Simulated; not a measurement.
**Molecular dynamics of H$_{6}$Si$_{2}$**

input.yaml

```yaml
crystal:
  periodic: [false, false, false]
  atoms:
    - { symbol: Si, position_ang: [0.000249, 0.0, -0.058134] }
    - { symbol: Si, position_ang: [2.4e-05, -1.0e-06, 2.279049] }
    - { symbol: H, position_ang: [-1.336681, -0.389915, 2.798846] }
    - { symbol: H, position_ang: [1.006041, -0.962657, 2.798867] }
    - { symbol: H, position_ang: [0.330691, 1.352571, 2.798858] }
    - { symbol: H, position_ang: [1.392577, 0.022506, -0.577734] }
    - { symbol: H, position_ang: [-0.715244, 1.19445, -0.578076] }
    - { symbol: H, position_ang: [-0.676258, -1.216954, -0.578076] }
basis:
  gaussian: { orbitals: "6-31G*" }
hamiltonian:
  xc: cam_b3lyp
  dispersion: d4
md:
  timestep: 0.5
  n_steps: 100
  ensemble: nvt_nose_hoover
  temperature: 400.0
  initial_velocities: maxwell_boltzmann
  seed: 481788
  nose_hoover: { tau: 50.0, chain_length: 5 }
  temperature_schedule:
    - { n_steps: 25, end_temperature: 400.0 }
    - { n_steps: 75, end_temperature: 800.0 }
```

Run as:

```bash
$ dft run input.yaml --threads 1 --pin off --max-ram 2048MiB --backend cpu --events-out ev --progress --plain --runs-dir out
```

It starts from a relaxed structure.

Output, in part (step lines, the closing report, with atoms numbered from 0):

```
md step     0: t =     0.00 fs  T =   400.0 K (target 400.0 K)  F+E_penalty+E_count = -15851.74816652 eV  E_kin = 0.310224 eV  conserved = -15851.43794252 eV  (19 SCF iters)
md step     1: t =     0.50 fs  T =   398.0 K (target 400.0 K)  F+E_penalty+E_count = -15851.74662003 eV  E_kin = 0.308691 eV  conserved = -15851.43792896 eV  (20 SCF iters)
md step     2: t =     1.00 fs  T =   391.9 K (target 400.0 K)  F+E_penalty+E_count = -15851.74181810 eV  E_kin = 0.303926 eV  conserved = -15851.43789299 eV  (21 SCF iters)
md step     3: t =     1.50 fs  T =   382.3 K (target 400.0 K)  F+E_penalty+E_count = -15851.73431595 eV  E_kin = 0.296478 eV  conserved = -15851.43784008 eV  (21 SCF iters)
md step     4: t =     2.00 fs  T =   370.3 K (target 400.0 K)  F+E_penalty+E_count = -15851.72493264 eV  E_kin = 0.287159 eV  conserved = -15851.43777980 eV  (21 SCF iters)
md step     5: t =     2.50 fs  T =   357.0 K (target 400.0 K)  F+E_penalty+E_count = -15851.71460843 eV  E_kin = 0.276901 eV  conserved = -15851.43772251 eV  (20 SCF iters)
md step     6: t =     3.00 fs  T =   343.7 K (target 400.0 K)  F+E_penalty+E_count = -15851.70423864 eV  E_kin = 0.266589 eV  conserved = -15851.43767841 eV  (21 SCF iters)
md step     7: t =     3.50 fs  T =   331.3 K (target 400.0 K)  F+E_penalty+E_count = -15851.69451494 eV  E_kin = 0.256910 eV  conserved = -15851.43765463 eV  (20 SCF iters)
[... lines left out ...]
Total energy: -15851.55240835 eV, -582.5338064387 hartree
Atom 0 at     0.014194    -0.005176    -0.144273 Å, force    -0.043167     0.346408     1.581724 eV/Å
Atom 1 at    -0.008880    -0.008992     2.359218 Å, force    -0.056115     0.363780    -1.230415 eV/Å
Atom 2 at    -1.393463     0.247902     2.854600 Å, force     0.097802    -0.055445    -0.117754 eV/Å
Atom 3 at     0.499780    -1.204475     3.055018 Å, force     0.107427    -0.227879    -0.057421 eV/Å
Atom 4 at     0.831731     1.152210     2.763557 Å, force    -0.030695    -0.053088     0.036269 eV/Å
Atom 5 at     1.259532     0.684820    -0.620742 Å, force    -0.245129    -0.287127     0.023697 eV/Å
Atom 6 at    -1.157676     0.851606    -0.467874 Å, force     0.063756    -0.030588    -0.171138 eV/Å
Atom 7 at    -0.179232    -1.337366    -0.755541 Å, force     0.106121    -0.056062    -0.064962 eV/Å
Dipole moment:     0.021183    -0.056067    -0.059531 e Å
```

The steps, from the saved trajectory:

| time (fs) | T (K) | potential energy less start (eV) | conserved less start (meV/atom) |
| --- | --- | --- | --- |
| 0 | 400 | 0.000 | 0.00 |
| 1.5 | 382 | 0.014 | 0.01 |
| 3 | 344 | 0.044 | 0.03 |
| 4.5 | 310 | 0.070 | 0.03 |
| 6 | 284 | 0.091 | 0.02 |
| 7.5 | 249 | 0.118 | 0.02 |
| 9 | 204 | 0.153 | 0.03 |
| 10.5 | 170 | 0.180 | 0.05 |
| 12 | 163 | 0.186 | 0.04 |
| 13.5 | 174 | 0.178 | 0.02 |
| 15 | 179 | 0.175 | 0.01 |
| 16.5 | 166 | 0.186 | 0.03 |
| 18 | 151 | 0.198 | 0.04 |
| 19.5 | 151 | 0.200 | 0.03 |
| 21 | 157 | 0.197 | 0.02 |
| 22.5 | 152 | 0.202 | 0.02 |
| 24 | 140 | 0.213 | 0.04 |
| 25.5 | 144 | 0.211 | 0.05 |
| 27 | 178 | 0.187 | 0.04 |
| 28.5 | 231 | 0.149 | 0.02 |
| 30 | 275 | 0.119 | 0.02 |
| 31.5 | 303 | 0.101 | 0.03 |
| 33 | 333 | 0.083 | 0.04 |
| 34.5 | 375 | 0.057 | 0.02 |
| 36 | 408 | 0.039 | 0.01 |
| 37.5 | 409 | 0.045 | 0.01 |
| 39 | 385 | 0.073 | 0.03 |
| 40.5 | 360 | 0.100 | 0.05 |
| 42 | 351 | 0.114 | 0.04 |
| 43.5 | 347 | 0.124 | 0.02 |
| 45 | 330 | 0.145 | 0.03 |
| 46.5 | 302 | 0.174 | 0.05 |
| 48 | 290 | 0.191 | 0.05 |
| 49.5 | 294 | 0.194 | 0.03 |

All steps were run. The conserved energy stayed within 0.053 meV per atom of its start (net change 0.02 meV per atom), so the integration is sound. The schedule's set-point averaged 667 K over the second half and the system 313 K, so it lags behind the ramp. A run of 0.05 ps of so small a system gives no equilibrium averages.

The same pairs are bonded in the first frame and the last. Pairs count as bonded within 1.25 times the sum of covalent radii (0.12 Å more for H–H).

Last frame:

```xyz
8
Properties=species:S:1:pos:R:3
Si 0.014 -0.005 -0.144
Si -0.009 -0.009 2.359
H -1.393 0.248 2.855
H 0.500 -1.204 3.055
H 0.832 1.152 2.764
H 1.260 0.685 -0.621
H -1.158 0.852 -0.468
H -0.179 -1.337 -0.755
```

Run time: 83 s on 1 thread of AMD EPYC 9R45 96-Core Processor (Zen 5), on a shared host, peak memory 0.13 GiB.
